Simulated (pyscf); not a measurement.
`[OH][Hf]([Cl])([Cl])[Cl]` + `[H][H]` → `[OH2]` + `[Cl][HfH]([Cl])[Cl]` (four-centre exchange; singlet surface; Hf–O, H–H broken, H–O, H–Hf formed). Optimised with ωB97X-D3(BJ)/def2-SVP in PySCF. Energies in kcal/mol from the separated reactants.

```tsv
level	barrier	reaction energy
ωB97X-D3(BJ)/def2-TZVP	33.8	+42.1
PBE/def2-TZVP	[?]	+40.5
r²SCAN/def2-TZVP	32.2	+43.2
PBE0-D3(BJ)/def2-TZVP	[?]	[?]
M06-2X/def2-TZVP	35.4	+42.0
ωB97M-D3(BJ)/def2-TZVP	34.6	+40.4
```

Problem. Some entries are withheld; supply them.

Solution. 
- PBE/def2-TZVP, barrier: 30.8
- PBE0-D3(BJ)/def2-TZVP, barrier: 31.1
- PBE0-D3(BJ)/def2-TZVP, reaction energy: +40.0

On the product side the descent ends in an adduct with a Hf–O contact, 20.8 kcal/mol under the separated species and 12.5 kcal/mol under the saddle at ωB97X-D3(BJ)/def2-TZVP. At ωB97X-D3(BJ)/def2-TZVP, PBE, r²SCAN, PBE0-D3(BJ), M06-2X, ωB97M-D3(BJ) the saddle lies under the separated products, which points to a path from their complex (located at ωB97X-D3(BJ) alone), and parting the products costs more than the saddle. What is counted as broken (Hf–O) persists as a longer contact in the product adduct; parting that adduct is a step of its own. At the saddle there is also a short H–Hf contact that neither side keeps. This is the saddle that the search found; another between the same sides may lie lower. Elements past Kr carry the def2 core potentials, without spin-orbit coupling.
